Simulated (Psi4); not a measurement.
# BPH3F (SMILES FBP) at HF/3-21G

What is the vertical singlet–triplet gap of BPH3F at HF/3-21G? 

Program for the calculation: Psi4 1.11.

3 further runs of the same task are left out: 1 that didn't finish, 2 set aside as unsound or not needed.

### 1 The structure to begin with

BPH3F: 6 atoms, total charge 0, spin state singlet. As SMILES, `FBP`. Geometry: relaxed at GFN2-xTB. This is one conformer, not always the lowest.

Bond lengths: F1–B2 1.315 Å, B2–P3 1.888 Å, B2–H4 1.174 Å, P3–H5 1.380 Å, P3–H6 1.381 Å. Angles: F1–B2–P3 119.3°, F1–B2–H4 116.7°, P3–B2–H4 123.7°, B2–P3–H5 98.2°, B2–P3–H6 98.4°, H5–P3–H6 95.7°.

### 2 A single-point energy at HF/3-21G

File bfh3p.in:

```
memory 1600 mb

molecule system {
  F
  B 1 1.315428
  P 2 1.887724 1 119.30316
  H 2 1.174175 1 116.71258 3 173.694
  H 3 1.379609 2 98.22823 4 46.94983
  H 3 1.380975 5 95.69736 2 -99.40953
  symmetry c1
  no_reorient
  no_com
}

set globals {
  reference rhf
  puream true
  e_convergence 1e-09
  d_convergence 1e-08
  scf_type pk
}

e, wfn = energy("scf/3-21G", return_wfn=True)
oeprop(wfn, "MAYER_INDICES", "MULLIKEN_CHARGES", "QUADRUPOLE", title="SCF")
print_variables()
```

On the command line:

```
psi4 -i bfh3p.in -o bfh3p.out -n 1
```

bfh3p.out:

```text
Psi4 1.11 release

   => Loading Basis Set <=

    Name: 3-21G
    Role: ORBITAL
    Keyword: BASIS

         ---------------------------------------------------------
                                   SCF
                              RHF Reference
                        1 Threads,   1525 MiB Core
         ---------------------------------------------------------

  ==> Geometry <==

    Molecular point group: c1
    Full point group: C1

    Geometry (in Angstrom), charge = 0, multiplicity = 1:

       Center              X                  Y                   Z               Mass
    ------------   -----------------  -----------------  -----------------  -----------------
         F            0.026661420687     0.837239964435    -1.413122917665    18.998403162730
         B            0.026661420687     0.837239964435    -0.097694917665    11.009305360000
         P            0.026661420687    -0.808935177455     0.826214873603    30.973761998420
         H            0.141866356573     1.879752290843     0.430114520163     1.007825032230
         H           -0.854290214035    -0.470542853820     1.832562649208     1.007825032230
         H           -0.900805212772    -1.476569500047     0.050868495690     1.007825032230

  Running in c1 symmetry.

  Rotational constants: A =      1.44175  B =      0.16610  C =      0.15306 [cm^-1]
  Rotational constants: A =  43222.46145  B =   4979.49136  C =   4588.53010 [MHz]
  Nuclear repulsion =   89.428122186858403

  Charge       = 0
  Multiplicity = 1
  Electrons    = 32
  Nalpha       = 16
  Nbeta        = 16

  ==> Algorithm <==

  SCF Algorithm Type is PK.
  DIIS enabled.
  MOM disabled.
  Fractional occupation disabled.
  Guess Type is SAD.
  Energy threshold   = 1.00e-09
  Density threshold  = 1.00e-08
  Integral threshold = 1.00e-12

  ==> Primary Basis <==

  Basis Set: 3-21G
    Blend: 3-21G
    Number of shells: 23
    Number of basis functions: 37
    Number of Cartesian functions: 37
    Spherical Harmonics?: true
    Max angular momentum: 1

  ==> Integral Setup <==

  Using in-core PK algorithm.
   Calculation information:
      Number of atoms:                   6
      Number of AO shells:              23
      Number of primitives:             42
      Number of atomic orbitals:        37
      Number of basis functions:        37

      Integral cutoff                 1.00e-12
      Number of threads:                 1

  Performing in-core PK
  Using 494912 doubles for integral storage.
  We computed 34269 shell quartets total.
  Whereas there are 38226 unique shell quartets.

  ==> DiskJK: Disk-Based J/K Matrices <==

    J tasked:                  Yes
    K tasked:                  Yes
    wK tasked:                  No
    Memory [MiB]:             1144
    Schwarz Cutoff:          1E-12

  Minimum eigenvalue in the overlap matrix is 1.0764703906E-02.
  Reciprocal condition number of the overlap matrix is 2.8252114487E-03.
    Using symmetric orthogonalization.

  ==> Pre-Iterations <==

  SCF Guess: Superposition of Atomic Densities via on-the-fly atomic UHF (no occupation information).

   -------------------------
    Irrep   Nso     Nmo
   -------------------------
     A         37      37
   -------------------------
    Total      37      37
   -------------------------

  ==> Iterations <==

                        Total Energy        Delta E     RMS |[F,P]|

   @RHF iter SAD:  -463.52013569569294   -4.63520e+02   0.00000e+00
   @RHF iter   1:  -464.17394945783474   -6.53814e-01   7.04271e-03 ADIIS/DIIS
   @RHF iter   2:  -464.21050693295729   -3.65575e-02   3.68665e-03 ADIIS/DIIS
   @RHF iter   3:  -464.21642606744410   -5.91913e-03   6.29296e-04 ADIIS/DIIS
   @RHF iter   4:  -464.21710116249841   -6.75095e-04   1.84522e-04 ADIIS/DIIS
   @RHF iter   5:  -464.21718995766474   -8.87952e-05   5.60037e-05 DIIS
   @RHF iter   6:  -464.21720016294421   -1.02053e-05   1.20345e-05 DIIS
   @RHF iter   7:  -464.21720059978156   -4.36837e-07   2.14052e-06 DIIS
   @RHF iter   8:  -464.21720060929772   -9.51616e-09   6.47777e-07 DIIS
   @RHF iter   9:  -464.21720061049092   -1.19320e-09   1.79419e-07 DIIS
   @RHF iter  10:  -464.21720061059972   -1.08798e-10   4.25195e-08 DIIS
   @RHF iter  11:  -464.21720061060682   -7.10543e-12   9.77783e-09 DIIS
  Energy and wave function converged.

  ==> Post-Iterations <==

    Orbital Energies [Eh]
    ---------------------

    Doubly Occupied:

       1A    -79.370500     2A    -26.193503     3A     -7.652318
       4A     -7.450613     5A     -5.335073     6A     -5.334944
       7A     -5.332254     8A     -1.622480     9A     -0.904218
      10A     -0.772126    11A     -0.704059    12A     -0.671559
      13A     -0.612155    14A     -0.536627    15A     -0.470782
      16A     -0.377570

    Virtual:

      17A      0.103753    18A      0.177555    19A      0.231144
      20A      0.276000    21A      0.326820    22A      0.408783
      23A      0.565857    24A      0.613636    25A      0.621009
      26A      0.657915    27A      0.671150    28A      0.767566
      29A      0.846642    30A      1.025497    31A      1.262605
      32A      1.266313    33A      1.400460    34A      2.271840
      35A      2.431372    36A      2.442187    37A      3.951584

    Final Occupation by Irrep:
              A
    DOCC [    16 ]
    NA   [    16 ]
    NB   [    16 ]

  @RHF Final Energy:  -464.21720061060682

   => Energetics <=

    Nuclear Repulsion Energy =             89.4281221868584026
    One-Electron Energy =                -820.6090875611256479
    Two-Electron Energy =                 266.9637647636603788
    Total Energy =                       -464.2172006106068238

Computation Completed

Properties will be evaluated at   0.000000,   0.000000,   0.000000 [a0]

Properties computed using the SCF density matrix

 Multipole Moments:

 ------------------------------------------------------------------------------------
     Multipole            Electronic (a.u.)      Nuclear  (a.u.)        Total (a.u.)
 ------------------------------------------------------------------------------------

 L = 1.  Multiply by 2.5417464519 to convert [e a0] to [Debye]
 Dipole X            :          1.1347289           -1.5874604           -0.4527315
 Dipole Y            :          1.0934544           -0.9071219            0.1863325
 Dipole Z            :         -2.5575680            2.8349443            0.2773763
 Magnitude           :                                                    0.5626928

 ------------------------------------------------------------------------------------

	total time  =          1 seconds =       0.02 minutes

Properties will be evaluated at   0.000000,   0.000000,   0.000000 [a0]

Properties computed using the SCF density matrix

 Multipole Moments:

 ------------------------------------------------------------------------------------
     Multipole            Electronic (a.u.)      Nuclear  (a.u.)        Total (a.u.)
 ------------------------------------------------------------------------------------

 L = 1.  Multiply by 2.5417464519 to convert [e a0] to [Debye]
 Dipole X            :          1.1347289           -1.5874604           -0.4527315
 Dipole Y            :          1.0934544           -0.9071219            0.1863325
 Dipole Z            :         -2.5575680            2.8349443            0.2773763
 Magnitude           :                                                    0.5626928

 L = 2.  Multiply by 1.3450342976 to convert [e a0^2] to [Debye ang]
 Quadrupole XX       :        -24.9232243            5.6494316          -19.2737927
 Quadrupole XY       :         -5.9015663            7.0983946            1.1968284
 Quadrupole XZ       :          4.5974506           -5.6138190           -1.0163684
 Quadrupole YY       :       -111.8227676           91.2920196          -20.5307480
 Quadrupole YZ       :         77.2608072          -75.7469016            1.5139056
 Quadrupole ZZ       :       -135.0796268          113.5788101          -21.5008167
 Traceless XX        :         65.6853153          -64.5239888            1.1613265
 Traceless YY        :        -21.2142281           21.1185992           -0.0956289
 Traceless ZZ        :        -44.4710872           43.4053897           -1.0656976

 ------------------------------------------------------------------------------------
  Mulliken Charges: (a.u.)
   Center  Symbol    Alpha    Beta     Spin     Total
       1     F     4.68093  4.68093  0.00000 -0.36186
       2     B     2.26613  2.26613  0.00000  0.46773
       3     P     7.51281  7.51281  0.00000 -0.02562
       4     H     0.53233  0.53233  0.00000 -0.06466
       5     H     0.50572  0.50572  0.00000 -0.01143
       6     H     0.50208  0.50208  0.00000 -0.00416

   Total alpha = 16.00000, Total beta = 16.00000, Total charge =  0.00000

  Mayer Bond Indices:

  Irrep: 1 Size: 6 x 6

                 1                   2                   3                   4                   5

    1     0.00000000000000     1.03941704643229     0.01269077423062     0.01466975121576     0.00538496550291
    2     1.03941704643229     0.00000000000000     0.94850560375776     0.93537194013658     0.02707167485687
    3     0.01269077423062     0.94850560375776     0.00000000000000    -0.01472294696075     0.90900638367557
    4     0.01466975121576     0.93537194013658    -0.01472294696075     0.00000000000000     0.00061713024277
    5     0.00538496550291     0.02707167485687     0.90900638367557     0.00061713024277     0.00000000000000
    6     0.00275083118711     0.02336865193777     0.91243349061748     0.00552511552679     0.01739230449269

                 6

    1     0.00275083118711
    2     0.02336865193777
    3     0.91243349061748
    4     0.00552511552679
    5     0.01739230449269
    6     0.00000000000000

  Atomic Valences:

 #  #
 Irrep: 1
      1:    1.074913368568684
      2:    2.973734917121275
      3:    2.767913305320690
      4:    0.941460990161159
      5:    0.959472458770807
      6:    0.961470393761834

  Variable Map:
  ----------------------------------------------------------------------------
  "CURRENT ENERGY"           =>    -464.217200610607
  "CURRENT REFERENCE ENERGY" =>    -464.217200610607
  "DD SOLVATION ENERGY"      =>       0.000000000000
  "HF KINETIC ENERGY"        =>     463.761569989334
  "HF POTENTIAL ENERGY"      =>    -927.978770599941
  "HF TOTAL ENERGY"          =>    -464.217200610607
  "HF VIRIAL RATIO"          =>       2.000982467394
  "NUCLEAR REPULSION ENERGY" =>      89.428122186858
  "ONE-ELECTRON ENERGY"      =>    -820.609087561126
  "PCM POLARIZATION ENERGY"  =>       0.000000000000
  "PE ENERGY"                =>       0.000000000000
  "SCF ITERATION ENERGY"     =>    -464.217200610607
  "SCF ITERATIONS"           =>      11.000000000000
  "SCF TOTAL ENERGY"         =>    -464.217200610607
  "TWO-ELECTRON ENERGY"      =>     266.963764763660

  Array Variable Map:
  ----------------------------------------------------------------------------
  "CURRENT DIPOLE"           =>      -0.452731503397 ... 0.277376270399 1 by 3
  "SCF DIPOLE"               =>      -0.452731503397 ... 0.277376270399 1 by 3
  "SCF QUADRUPOLE"           =>     -19.273792673564 ... -21.500816709009 1 by 6
  "SCF TOTAL ENERGIES"       =>    -463.520135695693 ... -464.217200610607 1 by 12

    Psi4 run time: 0:00:01.02
```

It took 3.3 s on 1 thread of Intel Xeon Platinum 8259CL at 2.50GHz (Skylake/Cascade Lake), shared host; peak memory 0.18 GiB.

(Part 1 of 2 ends here.)
